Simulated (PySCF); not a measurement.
**Vertical excitation energies**

2-methoxyethanol, C3H8O2.
SMILES: `COCCO`

Theory: TDDFT PBE0/def2-SVPD, vertical, gas phase, core orbitals frozen in the response in PySCF. The structure is a single GFN2-xTB conformer in the gas phase; no vibrational or solvent corrections. Torsions of this conformer, `[CH3:1][O:2][CH2:3][CH2:4][OH:5]`: C1–O2–C3–C4 180°, O2–C3–C4–O5 -63°, H–O5–C4–C3 51°.

```
state  E (eV)  E (hartree)       f  |μ| (D)   main configurations (H = HOMO, L = LUMO)
   S1    7.17       0.2634   0.019     0.84                                  H→L (95%)
   S2    7.32       0.2690   0.012     0.67                 H-1→L (67%), H-1→L+1 (25%)
   S3    7.83       0.2877   0.022     0.86                   H→L+1 (63%), H→L+2 (32%)
   S4    7.88       0.2895   0.020     0.82  H-1→L+2 (62%), H-1→L (16%), H-1→L+1 (13%)
   S5    7.96       0.2923  0.0070     0.48                   H→L+2 (64%), H→L+1 (27%)
   S6    8.08       0.2969   0.022     0.86  H-1→L+1 (56%), H-1→L+2 (24%), H-1→L (12%)
```

Triplets, Tamm–Dancoff:

| state | E (eV) | λ (nm) | main configurations (H = HOMO, L = LUMO) |
| --- | --- | --- | --- |
| T1 | 6.97 | 177.9 | H→L (90%) |
| T2 | 7.03 | 176.4 | H-1→L (53%), H-1→L+1 (32%) |

The lowest singlet lies at 7.17 eV (173 nm, vacuum ultraviolet) and is weak; its leading configuration is HOMO→LUMO (95%). The largest oscillator strength of a single state is 0.022. Löwdin shares by element: HOMO oxygen 58% or more, carbon 20% or more, hydrogen 5% or more (atoms not listed hold the other 17%); LUMO carbon 46%, hydrogen 7% or more (atoms not listed hold the other 47%). The oscillator strengths of these states sum to 0.103; summed over the whole spectrum of an exact calculation they would give the number of electrons, 42 (Thomas–Reiche–Kuhn). Of the 6 states listed, 5 reach f = 0.01 and none stays under 0.0005. The listed states span 0.91 eV, and the widest gap between neighbours is 0.51 eV (S2 to S3). The window holds the lowest 6 singlets.

The run took 13 s on an Intel Xeon Platinum 8488C with one thread, no GPU, shared host with 192 logical CPUs at a one-minute load of 8.4, and the process peaked at 0.73 GiB of memory.
